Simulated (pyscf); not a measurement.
Thermochemistry of product channels of H₃C–Al(F)–F (SMILES [CH3][Al]([F])[F]) + CH₃• (SMILES [CH3]) on the doublet surface, in kJ/mol, from CCSD(T)/def2-TZVPP + ΔMP2(QZVPP) energies (ideal gas, 1 atm, RRHO with modes under 100 cm⁻¹ raised to 100, one conformer, R ln 2 for chiral ones without a mode under 150 cm⁻¹). PySCF, gas phase, ωB97X-D3(BJ)/def2-SVP geometries. Correlated levels are frozen-core, on RHF or UHF. ΔMP2 is the change of the MP2 total energy from the triple- to the quadruple-zeta basis.

| products | ΔE | ΔH(298 K) | ΔG(900 K) | ΔG(1200 K) |
|---|---|---|---|---|
| •H₂C–Al(F)–F (SMILES [CH2][Al]([F])[F]) + CH₄ (SMILES C) | -26.1 | -21.1 | -4.5 | +2.1 |
| H₃C–CH₃ (SMILES CC) + [F–Al–F]• (SMILES [F][Al][F]) | -36.5 | -18.6 | +5.1 | +16.7 |

The channel to H₃C–CH₃ + [F–Al–F]• turns unfavourable between 298 and 1200 K (ΔG from -13.5 kJ/mol to +16.7 kJ/mol).

These are energies of the channels, which say nothing of barriers. The CCSD(T) − MP2 part came from the unnamed code, without density fitting, on the same reference.
